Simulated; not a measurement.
One group Y is varied and pulled off as a radical: Y-Sn(OH)3. All species are isolated molecules in the gas phase. Each species was relaxed from one start; no search for lower structures was made at this level. In the def2 sets, heavy atoms carry core potentials. Strings in code marks are SMILES. Quantity: electronic energy of homolysis of the metal–ligand bond (relaxed doublet parts, no counterpoise, zero-point or spin–orbit term). Level 1: PBE-D3(BJ)/def2-TZVP // PBE0-D3(BJ)/def2-SVP. Level 2: CAM-B3LYP-D3(BJ)/def2-TZVP // PBE0-D3(BJ)/def2-SVP.

```csv
case,level 1 (kcal/mol),level 2 (kcal/mol)
benzyl: `[OH][Sn]([OH])([OH])[CH2]c1ccccc1`,51.9,54.9
trifluoromethyl: `[OH][Sn]([OH])([OH])[C](F)(F)F`,54.7,57.4
cyclopentyl: `[OH][Sn]([OH])([OH])[CH]1CCCC1`,57.0,60.0
isopropyl: `C[CH](C)[Sn]([OH])([OH])[OH]`,58.1,60.8
ethyl: `C[CH2][Sn]([OH])([OH])[OH]`,62.2,64.7
n-butyl: `CCC[CH2][Sn]([OH])([OH])[OH]`,63.0,withheld
"2,2,2-trifluoroethyl: `[OH][Sn]([OH])([OH])[CH2]C(F)(F)F`",64.5,67.6
phenyl: `[OH][Sn]([OH])([OH])[c]1ccccc1`,71.8,76.4
```

Q: Fit level 2 = a + b·x to the 7 complete rows by least squares, with x = level 1 in kcal/mol. Give a, b and the rms residual, and predict the withheld value.

A: Means of the 7 rows: x̄ = 60.029, ȳ = 63.114 kcal/mol. Σ(x − x̄)² = 270.63 and Σ(x − x̄)(y − ȳ) = 291.01, so b = 1.075 and a = ȳ − b·x̄ = -1.42 kcal/mol. The rms residual is 0.45 kcal/mol. At x = 63 the line gives 66.3 kcal/mol. The run for n-butyl: `CCC[CH2][Sn]([OH])([OH])[OH]` gave 65.6 kcal/mol, so the line is off by 0.7 kcal/mol, within twice the rms residual.

Codes: unnamed code.
